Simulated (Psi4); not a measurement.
**SiPH3Cl (SMILES P[SiH]Cl) at USCAN/pcseg-3 (density fitting, sweep point 4)**

What is the vertical electron affinity of SiPH3Cl at USCAN/pcseg-3 (density fitting, sweep point 4)? The job is set up through a Python script.

The calculation is run with Psi4 1.11.

## (1) The structure to begin with

SiPH3Cl has 6 atoms, charge 0, and is taken as a doublet. SMILES: `P[SiH]Cl`. The coordinates come from a GFN2-xTB relaxation. This is one conformer, not always the lowest.

Bond lengths: P1–Si2 2.239 Å, Si2–Cl3 2.032 Å, P1–H4 1.386 Å, P1–H5 1.384 Å, Si2–H6 1.470 Å. Angles: P1–Si2–Cl3 109.3°, P1–Si2–H6 109.1°, Cl3–Si2–H6 106.1°, Si2–P1–H4 96.3°, Si2–P1–H5 95.0°, H4–P1–H5 92.9°.

## (2) The energy at USCAN/pcseg-3 (density fitting, sweep point 4)

Contents of run.py:

```python
import psi4

psi4.set_memory(1600000000)
psi4.set_num_threads(1)
psi4.set_output_file('clh3psi.out', False)

geom = psi4.geometry("""
0 2
P     -0.78635283     0.64175099    -2.17197562
Si     0.68581941    -0.24955723     1.69304343
Cl     2.74588544    -3.48769743     1.55052029
H     -2.67362232    -1.17559862    -2.18584621
H     -2.41832032     2.52055450    -1.36455234
H      2.44655282     1.75054780     2.47881045
units au
symmetry c1
""")

psi4.set_options({
    'basis': 'pcseg-3',
    'reference': 'uks',
    'puream': True,
    'scf_type': 'df',
    'dft_radial_points': 99,
    'dft_spherical_points': 590,
    'maxiter': 150,
})

energy_value = psi4.energy('scan')
print(f'total energy {energy_value:.8f} hartree = {energy_value * 27.211386:.5f} eV')
```

Started as:

```
$ python run.py
```

clh3psi.out:

```text
[...]
  Running in c1 symmetry.
[...]
  Nuclear repulsion =  183.010125400386983
[...]
  Multiplicity = 2
[...]
  Nalpha       = 25
  Nbeta        = 24
[...]
    Number of basis functions: 291
[...]
   @DF-UKS iter   1: -1092.87597879086729   -1.26339e-01   1.77905e-03 DIIS/ADIIS
[...]
   @DF-UKS iter   9: -1093.00330600172606   -9.49981e-08   7.53039e-07 DIIS
[...]
   @S^2 Observed:                7.558984532E-01
[...]
    Orbital Energies [Eh]
    ---------------------
    Alpha Occupied:
       1A   -101.205302     2A    -76.761812     3A    -65.851200
       4A     -9.369025     5A     -7.110626     6A     -7.106336
       7A     -7.105387     8A     -6.475223     9A     -5.237290
      10A     -4.620082    11A     -4.619241    12A     -4.616679
      13A     -3.582055    14A     -3.580207    15A     -3.577292
      16A     -0.801965    17A     -0.630198    18A     -0.490103
      19A     -0.393536    20A     -0.365125    21A     -0.350865
      22A     -0.332483    23A     -0.299484    24A     -0.278191
      25A     -0.196063
    Alpha Virtual:
[...]
  @DF-UKS Final Energy: -1093.00330600172606
   => Energetics <=
    Nuclear Repulsion Energy =            183.0101254003869826
    One-Electron Energy =               -1875.7389494001051844
    Two-Electron Energy =                 673.4275765647278149
    DFT Exchange-Correlation Energy =     -73.7020585667355022
    Empirical Dispersion Energy =           0.0000000000000000
    VV10 Nonlocal Energy =                  0.0000000000000000
    Total Energy =                      -1093.0033060017260595
[...]
 Multipole Moments:
 ------------------------------------------------------------------------------------
     Multipole            Electronic (a.u.)      Nuclear  (a.u.)        Total (a.u.)
 ------------------------------------------------------------------------------------
 L = 1.  Multiply by 2.5417464519 to convert [e a0] to [Debye]
 Dipole X            :          2.2852017           -2.7324996           -0.4472978
 Dipole Y            :         -3.1380264            3.4874070            0.3493805
 Dipole Z            :          0.3863578           -0.3868542           -0.0004964
 Magnitude           :                                                    0.5675758
[...]
```

Standard output:

```text
total energy -1093.00330600 hartree = -29742.13486 eV
```

Run time: 3.3 min. Hardware: 1 thread of Intel Xeon Platinum 8375C at 2.90GHz (Ice Lake), shared host; peak memory 1.3 GiB.

## (3) The singlet anion, same level

Contents of job.py:

```python
import psi4

psi4.set_memory('1600 MB')
psi4.set_num_threads(1)
psi4.set_output_file('output.dat', False)

mol = psi4.geometry("""
-1 1
P     -0.78635283     0.64175099    -2.17197562
Si     0.68581941    -0.24955723     1.69304343
Cl     2.74588544    -3.48769743     1.55052029
H     -2.67362232    -1.17559862    -2.18584621
H     -2.41832032     2.52055450    -1.36455234
H      2.44655282     1.75054780     2.47881045
units au
symmetry c1
""")

psi4.set_options(dict(puream=True, scf_type='df', dft_radial_points=99, dft_spherical_points=590))

result, w = psi4.energy("scan/pcseg-3", molecule=mol, return_wfn=True)
print('E =', round(result, 9))
for k, v in sorted(psi4.core.scalar_variables().items()):
    print(f'{k:45s} {v:18.10f}')
```

Started as:

```
$ python job.py
```

output.dat:

```text
[...]
  Running in c1 symmetry.
[...]
  Nuclear repulsion =  183.010125400386983
[...]
  Multiplicity = 1
[...]
  Nalpha       = 25
  Nbeta        = 25
[...]
    Number of basis functions: 291
[...]
   @DF-RKS iter   1: -1092.79605408054499   -4.64142e-02   2.22896e-03 ADIIS/DIIS
[...]
   @DF-RKS iter   9: -1093.04230006383932   -1.20063e-07   2.98921e-07 DIIS
[...]
    Orbital Energies [Eh]
    ---------------------
    Doubly Occupied:
       1A   -101.011910     2A    -76.568274     3A    -65.604833
       4A     -9.176689     5A     -6.917664     6A     -6.913855
       7A     -6.913037     8A     -6.282068     9A     -4.993440
      10A     -4.427797    11A     -4.425524    12A     -4.422116
      13A     -3.337625    14A     -3.334889    15A     -3.331931
      16A     -0.610058    17A     -0.437849    18A     -0.280895
      19A     -0.207401    20A     -0.171173    21A     -0.159228
      22A     -0.137980    23A     -0.111626    24A     -0.079170
      25A      0.046995
[...]
  @DF-RKS Final Energy: -1093.04230006383932
   => Energetics <=
    Nuclear Repulsion Energy =            183.0101254003869826
    One-Electron Energy =               -1885.6803457420376162
    Two-Electron Energy =                 683.5492894168827434
    DFT Exchange-Correlation Energy =     -73.9213691390712739
    Empirical Dispersion Energy =           0.0000000000000000
    VV10 Nonlocal Energy =                  0.0000000000000000
    Total Energy =                      -1093.0423000638393205
[...]
 Multipole Moments:
 ------------------------------------------------------------------------------------
     Multipole            Electronic (a.u.)      Nuclear  (a.u.)        Total (a.u.)
 ------------------------------------------------------------------------------------
 L = 1.  Multiply by 2.5417464519 to convert [e a0] to [Debye]
 Dipole X            :          3.0440765           -2.7324996            0.3115770
 Dipole Y            :         -3.8838415            3.4874070           -0.3964346
 Dipole Z            :         -0.1888685           -0.3868542           -0.5757227
 Magnitude           :                                                    0.7653086
[...]
```

Standard output:

```text
E = -1093.042300064
CURRENT ENERGY                                  -1093.0423000638
CURRENT REFERENCE ENERGY                        -1093.0423000638
DD SOLVATION ENERGY                                 0.0000000000
DFT FUNCTIONAL TOTAL ENERGY                     -1093.0423000638
DFT TOTAL ENERGY                                -1093.0423000638
DFT VV10 ENERGY                                     0.0000000000
DFT XC ENERGY                                     -73.9213691391
GRID ELECTRONS ALPHA                               25.0000001516
GRID ELECTRONS BETA                                25.0000001516
GRID ELECTRONS TOTAL                               50.0000003032
NUCLEAR REPULSION ENERGY                          183.0101254004
ONE-ELECTRON ENERGY                             -1885.6803457420
PCM POLARIZATION ENERGY                             0.0000000000
PE ENERGY                                           0.0000000000
SCF ITERATION ENERGY                            -1093.0423000638
SCF ITERATIONS                                      9.0000000000
SCF TOTAL ENERGY                                -1093.0423000638
TWO-ELECTRON ENERGY                               683.5492894169
XC GRID RADIAL POINTS                              99.0000000000
XC GRID SPHERICAL POINTS                          590.0000000000
XC GRID TOTAL POINTS                           336715.0000000000
```

Wall time 2.2 min (1 thread of Intel Xeon Platinum 8375C at 2.90GHz (Ice Lake), shared host); peak memory 1.3 GiB.

## (4) Summary of results

At USCAN/pcseg-3 (density fitting, sweep point 4):

| quantity | value |
| --- | --- |
| doublet SiPH3Cl: total energy | -1093.00331 Eh |
| doublet SiPH3Cl: dipole moment | 1.44 D |
| doublet SiPH3Cl: HOMO energy (highest over α and β) | -5.34 eV |
| doublet SiPH3Cl: LUMO energy (lowest over α and β) | -3.26 eV |
| doublet SiPH3Cl: ⟨S²⟩ | 0.756 |
| singlet anion: total energy | -1093.04230 Eh |
| singlet anion: HOMO energy | 1.28 eV |
| singlet anion: LUMO energy | 3.99 eV |
| singlet anion: HOMO–LUMO gap (to an unbound level, set by the basis) | 2.71 eV |
| vertical electron affinity (to the singlet anion) | 1.061 eV |

What this shows: At fixed nuclei the extra electron is bound by 1.06 eV (24 kcal/mol). The basis has no diffuse functions, so the error can be as large as this value. The HOMO (singlet anion) lies at positive energy, 1.28 eV, as semi-local functionals often give for anions; only total energies tell whether the electron is bound.
